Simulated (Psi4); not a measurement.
# M06-2X/cc-pVTZ run of SiHCl (SMILES [SiH]Cl)

Aim: the energy change on altering one bond length of SiHCl at M06-2X/cc-pVTZ, from 2 runs. 

The calculation is run with Psi4 1.11.

5 further runs of the same task are left out: 3 that didn't finish, 2 set aside as unsound or not needed.

### Step 1. The structure to begin with

SiHCl has 3 atoms, charge 0, and is taken as a singlet. SMILES: `[SiH]Cl`. Geometry: relaxed at PBE0-D4/def2-TZVP.

Bond lengths: Si1–Cl2 2.077 Å, Si1–H3 1.529 Å. Angles: Cl2–Si1–H3 94.7°.

### Step 2. Energy and forces at M06-2X/cc-pVTZ

File clhsi.xyz:

```xyz
3
ClHSi
Si    -0.548300     0.570970    -0.233910
Cl     1.275420     0.352820     0.736230
H     -0.727130    -0.923790    -0.502320
```

File run.py:

```python
import psi4

psi4.set_memory('2200 MB')
psi4.set_num_threads(1)
psi4.core.set_output_file('clhsi.out', False)

with open('clhsi.xyz') as f:
    atoms = ''.join(f.readlines()[2:])
molecule = psi4.geometry('0 1\n' + atoms + 'symmetry c1')

options = {'basis': 'cc-pVTZ', 'puream': True, 'e_convergence': 1e-09, 'd_convergence': 1e-08, 'scf_type': 'pk', 'dft_radial_points': 99, 'dft_spherical_points': 590}
psi4.set_options(options)

e = psi4.gradient('m06-2x')
print('gradient / Eh bohr^-1')
print(e.np.round(6))
```

The run is started by

```bash
$ python run.py
```

clhsi.out:

```text
[...]
  Running in c1 symmetry.
[...]
  Nuclear repulsion =   68.835515998020284
[...]
  Multiplicity = 1
[...]
  Nalpha       = 16
  Nbeta        = 16
[...]
    Number of basis functions: 82
[...]
   @RKS iter   1:  -750.25884495350419   -3.50497e-01   2.93510e-03 DIIS/ADIIS
[...]
   @RKS iter  11:  -750.27837203916158   -1.25056e-12   1.89825e-09 DIIS
[...]
    Orbital Energies [Eh]
    ---------------------
    Doubly Occupied:
       1A   -102.670682     2A    -67.085858     3A     -9.810264
       4A     -7.530123     5A     -7.528736     6A     -7.527064
       7A     -5.604531     8A     -3.914025     9A     -3.911370
      10A     -3.908340    11A     -0.924705    12A     -0.577516
      13A     -0.441077    14A     -0.409355    15A     -0.400346
      16A     -0.294941
[...]
  @RKS Final Energy:  -750.27837203916158
   => Energetics <=
    Nuclear Repulsion Energy =             68.8355159980202842
    One-Electron Energy =               -1174.1886661816654396
    Two-Electron Energy =                 378.5021569344895056
    DFT Exchange-Correlation Energy =     -23.4273787900059531
    Empirical Dispersion Energy =           0.0000000000000000
    VV10 Nonlocal Energy =                  0.0000000000000000
    Total Energy =                       -750.2783720391615816
[...]
 Multipole Moments:
 ------------------------------------------------------------------------------------
     Multipole            Electronic (a.u.)      Nuclear  (a.u.)        Total (a.u.)
 ------------------------------------------------------------------------------------
 L = 1.  Multiply by 2.5417464519 to convert [e a0] to [Debye]
 Dipole X            :          1.7355416           -2.2079082           -0.4723666
 Dipole Y            :          1.1636176           -1.2013293           -0.0377117
 Dipole Z            :         -0.0000000           -0.0000000           -0.0000000
 Magnitude           :                                                    0.4738696
[...]
  -Total Gradient:
     Atom            X                  Y                   Z
    ------   -----------------  -----------------  -----------------
       1        0.004724269812     0.002572971997    -0.000000000000
       2       -0.003828809999     0.000570711168     0.000000000000
       3       -0.000800680010    -0.003104162208     0.000000000000
[...]
```

Standard output:

```text
gradient / Eh bohr^-1
[[ 0.004724  0.002573 -0.      ]
 [-0.003829  0.000571  0.      ]
 [-0.000801 -0.003104  0.      ]]
```

Wall time 96 s (1 thread of Intel Xeon at 2.50GHz (Skylake/Cascade Lake), shared host); peak memory 1.4 GiB.

### Step 3. The distorted shape: the energy at M06-2X/cc-pVTZ

File input.json:

```json
{
  "schema_name": "qcschema_input",
  "schema_version": 1,
  "molecule": {
    "schema_name": "qcschema_molecule",
    "schema_version": 2,
    "symbols": ["Si", "Cl", "H"],
    "geometry": [-2.06995875, 1.2026406, -0.99197393, 2.41019449, 0.66673317, 1.39127306, -2.40789848, -1.62204642, -1.49919532],
    "molecular_charge": 0,
    "molecular_multiplicity": 1,
    "fix_symmetry": "c1",
    "fix_com": true,
    "fix_orientation": true
  },
  "driver": "energy",
  "model": {
    "method": "m06-2x",
    "basis": "cc-pVTZ"
  },
  "keywords": {
    "puream": true,
    "e_convergence": 1e-09,
    "d_convergence": 1e-08,
    "scf_type": "pk",
    "dft_radial_points": 99,
    "dft_spherical_points": 590,
    "scf_properties": ["DIPOLE", "QUADRUPOLE", "MULLIKEN_CHARGES"]
  }
}
```

The run is started by

```bash
$ psi4 --qcschema input.json -n 1 --memory 2200MB
```

stdout:

```text
[...]
  Running in c1 symmetry.
[...]
  Nuclear repulsion =   54.287710223462732
[...]
  Multiplicity = 1
[...]
  Nalpha       = 16
  Nbeta        = 16
[...]
    Number of basis functions: 82
[...]
   @RKS iter   1:  -750.17401844360529   -6.09628e-01   3.92365e-03 ADIIS/DIIS
[...]
   @RKS iter  11:  -750.22844945933662   -9.32232e-12   7.41347e-09 DIIS
[...]
    Orbital Energies [Eh]
    ---------------------
    Doubly Occupied:
       1A   -102.623000     2A    -67.146691     3A     -9.759096
       4A     -7.479642     5A     -7.476846     6A     -7.476067
       7A     -5.660766     8A     -3.969636     9A     -3.966951
      10A     -3.963636    11A     -0.839184    12A     -0.592640
      13A     -0.389882    14A     -0.346828    15A     -0.340992
      16A     -0.326334
[...]
  @RKS Final Energy:  -750.22844945933662
   => Energetics <=
    Nuclear Repulsion Energy =             54.2877102234627316
    One-Electron Energy =               -1145.3953604519406326
    Two-Electron Energy =                 364.2579443912846955
    DFT Exchange-Correlation Energy =     -23.3787436221433147
    Empirical Dispersion Energy =           0.0000000000000000
    VV10 Nonlocal Energy =                  0.0000000000000000
    Total Energy =                       -750.2284494593366162
[...]
 Multipole Moments:
 ------------------------------------------------------------------------------------
     Multipole            Electronic (a.u.)      Nuclear  (a.u.)        Total (a.u.)
 ------------------------------------------------------------------------------------
 L = 1.  Multiply by 2.5417464519 to convert [e a0] to [Debye]
 Dipole X            :        -11.3107573            9.5859853           -1.7247719
 Dipole Y            :        -26.4638475           26.5493859            0.0855384
 Dipole Z            :         -9.1961188            8.2648117           -0.9313071
 Magnitude           :                                                    1.9620112
 L = 2.  Multiply by 1.3450342976 to convert [e a0^2] to [Debye ang]
 Quadrupole XX       :       -183.8019402          164.5378214          -19.2641187
 Quadrupole XY       :          2.5565118           -3.6278445           -1.0713327
[...]
  Mulliken Charges: (a.u.)
   Center  Symbol    Alpha    Beta     Spin     Total
       1    SI     6.77681  6.77681  0.00000  0.44639
       2    CL     8.72151  8.72151  0.00000 -0.44302
       3     H     0.50169  0.50169  0.00000 -0.00337
   Total alpha = 16.00000, Total beta = 16.00000, Total charge = -0.00000
[...]
```

The result, in JSON:

```text
{
 "driver": "energy",
 "model": {
  "method": "m06-2x",
  "basis": "cc-pVTZ"
 },
 "success": true,
 "return_result": -750.2284494593366,
 "properties": {
  "calcinfo_nbasis": 82,
  "calcinfo_nmo": 82,
  "calcinfo_nalpha": 16,
  "calcinfo_nbeta": 16,
  "calcinfo_natom": 3,
  "nuclear_repulsion_energy": 54.28771022346273,
  "return_energy": -750.2284494593366,
  "scf_one_electron_energy": -1145.3953604519406,
  "scf_two_electron_energy": 364.2579443912847,
  "scf_xc_energy": -23.378743622143315,
  "scf_dipole_moment": [-1.7247719119799463, 0.08553840516006161, -0.9313071436894376],
  "scf_total_energy": -750.2284494593366,
  "scf_iterations": 11
 }
}
```

Wall time 37 s (1 thread of Intel Xeon at 2.50GHz (Skylake/Cascade Lake), shared host); peak memory 1.4 GiB.

### Step 4. Outcome

At M06-2X/cc-pVTZ:

```
                                                           quantity          value
                                          first shape: total energy  -750.27837 Eh
                                         first shape: dipole moment         1.20 D
                                           first shape: HOMO energy       -8.03 eV
                                           first shape: LUMO energy       -2.07 eV
                                         first shape: HOMO–LUMO gap        5.96 eV
                              first shape: largest force on an atom     0.277 eV/Å
                                      distorted shape: total energy  -750.22845 Eh
                                     distorted shape: dipole moment         4.99 D
                                       distorted shape: HOMO energy       -8.88 eV
                                       distorted shape: LUMO energy       -3.17 eV
                                     distorted shape: HOMO–LUMO gap        5.71 eV
energy change with the Si1–Cl2 bond stretched from 2.077 to 2.700 Å       1.358 eV
```

**Reading.** With the Si1–Cl2 bond stretched from 2.077 to 2.700 Å the energy rises by 1.36 eV (31 kcal/mol). The first shape isn't relaxed at this level, so the change isn't measured from a minimum. The largest force (first shape) is 0.28 eV/Å: the shape isn't a stationary point for this species at this level.
